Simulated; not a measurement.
Ideal-gas functions of trichlorosilane, Cl3HSi at 800 K and 1 bar, from a frequency run at PBE0-D4/def2-TZVP.

Molar mass 135.45 g/mol, point group C3v (symmetry number 3), electronic degeneracy 1, moments of inertia 208.947, 208.958, 389.581 u Å². Harmonic wavenumbers (cm⁻¹, unscaled): 172, 172, 250, 495, 604, 604, 800, 800, 2301.

Use S(trans) = R[1.5 ln M + 2.5 ln T − 1.1517]; rotational temperatures θ = 24.2544 K / I; S(rot) = R[ln(√π/σ · √(T³/θAθBθC)) + 1.5]; for each mode x = 1.438777 ν̃/T, S = R[x/(eˣ − 1) − ln(1 − e⁻ˣ)] and H = RT x/(eˣ − 1); 1 cm⁻¹ = 0.0119627 kJ/mol; R = 8.31446 J/(mol·K).

Task: By hand: the entropy, in J/(mol·K).

Result: Translation 190.6. Rotation: θ = 0.1161, 0.1161, 0.0623 K, giving 120.9. Vibration, mode by mode: 18.10, 18.10, 15.03, 9.55, 8.02, 8.02, 5.97, 5.97, 0.69, in all 89.5. Electronic 0.0. Sum 401.0 J/(mol·K).

Task: By hand: H − E and G − E in kJ/mol, counted from the electronic energy.

Result: Zero-point energy ½ × 6198 × 0.0119627 = 37.1; thermal vibration 34.5; translation, rotation and pV give 4 RT = 26.6. H − E = 98.2 kJ/mol, and G − E = 98.2 − 800 × 401.0/1000 = -222.6 kJ/mol.

Vibration gives 22 % of the entropy.

Wall-clock times of runs on this molecule (5 atoms): PBE0-D4/def2-TZVP relaxation, 6.5 s; PBE0-D4/def2-TZVP vibrational analysis, 30 s. They ran on 4 threads of Arm Neoverse V2. The hosts were shared, so the times are rough. The program was a development build.
